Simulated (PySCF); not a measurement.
Point groups of optimised structures. Computed with PBE0-D3(BJ)/def2-SVP geometry optimisation, gas phase in PySCF. The symmetry is that of the one conformer found, every atom within 0.08 Å of its image; none is proved a minimum here. Atoms past krypton carry def2 core potentials. The geometries of the anions come from a basis without diffuse functions.

`[F:1][CH2:2][C:3]([F:4])([F:5])[C:6]([F:7])([F:8])[F:9]` with F1–C2–C3–F4 59°: symmetry, top, dipole?

Cs; near-prolate asymmetric top; symmetry number 1; 2 operations, which sort the 11 atoms into 8 sets; dipole 1.86 D, in the ab plane, which is the mirror; A, B, C = 2573, 1229, 1187 MHz; heavy atoms equivalent by symmetry: F4/F5, F7/F9.

Point group, rotor type and polarity of `[CH3:1][O:2][c:3]1[cH:4][cH:5][cH:6][s:7]1` with C1–O2–C3–C4 2°, H–C1–O2–C3 59° (nearest H)?

Cs; asymmetric top; symmetry number 1; 2 operations, which sort the 13 atoms into 12 sets; dipole 1.85 D, in the ab plane, which is the mirror; A, B, C = 4842, 1812, 1330 MHz; heavy atoms equivalent by symmetry: none.

What symmetry has `[CH2:1]=[CH:2][O:3][CH2:4][CH2:5][CH2:6][CH3:7]` with C1–C2–O3–C4 0°, C2–O3–C4–C5 180°, O3–C4–C5–C6 180°, C4–C5–C6–C7 -179°?

Cs; near-prolate asymmetric top; symmetry number 1; 2 operations, which sort the 19 atoms into 15 sets; dipole 1.03 D, in the ab plane, which is the mirror; A, B, C = 10596, 930.7, 874.3 MHz.

Point group, rotor type and polarity of `[F][W]([F])([F])([F])([F])[F]`?

Oh; spherical top; symmetry number 24; 48 operations, which sort the 7 atoms into 2 sets; dipole forbidden by symmetry (computed 0.00 D); A, B, C = 1968, 1967, 1965 MHz.

What symmetry has `[CH2:1]=[CH:2][S:3](=[O:4])(=[O:5])[CH:6]=[CH2:7]` with C1–C2–S3–O4 1°, C2–S3–C6–C7 -112°?

C2; asymmetric top; symmetry number 2; 2 operations, which sort the 13 atoms into 7 sets; this conformer is chiral (no improper operation); dipole 4.39 D, along b, the twofold axis.

`c1ccnnc1` (pyridazine): symmetry, top, dipole?

C2v; asymmetric top; symmetry number 2; 4 operations, which sort the 10 atoms into 5 sets; dipole 4.11 D, along a, the twofold axis.

[CrO4]2- (`[O]=[Cr-2](=[O])(=[O])=[O]`): symmetry, top, dipole?

Td; spherical top; symmetry number 12; 24 operations, which sort the 5 atoms into 2 sets; dipole about the centre of mass forbidden by symmetry (computed 0.01 D).

`C[SiH3]`: symmetry, top, dipole?

C3v; prolate symmetric top; symmetry number 3; 6 operations, which sort the 8 atoms into 4 sets; dipole 0.80 D, along the axis; A, B, C = 55437, 10853, 10853 MHz.
The closed-shell solution of the metal species wasn't tested for stability.

Timing: 8 timed runs behind this (PBE0-D3(BJ)/def2-SVP geometry optimisation; inputs of 5 to 19 atoms) took 5.9 s to 3.1 min of wall time each (median 32 s), on one thread of Intel Xeon at 2.3 GHz (where recorded). Some hosts were shared with other jobs.
